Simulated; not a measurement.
We consider Li3Bi (Fm-3m, No. 225; structure not from a measured cell), described by PBE (plane waves, PAW).

Run with plane-wave cutoff 500 eV, scalar-relativistic PAW data made under PBE.

Computed at the level's own relaxed cell.

Question: Give the computed equilibrium volume per atom and lattice parameter a.

Answer: 
- equilibrium volume per atom: 19.00 Å³/atom
- lattice parameter a: 6.724 Å

Note: the relaxation could not lower the start's symmetry, so the cell can be a saddle point above a distorted one.

Spin–orbit coupling is not included; it can shift volumes and moduli of such heavy elements.

Static lattice: no zero-point or thermal effects.

Computing time: about 21 core-seconds (a rough figure).

The program is a first-principles code.
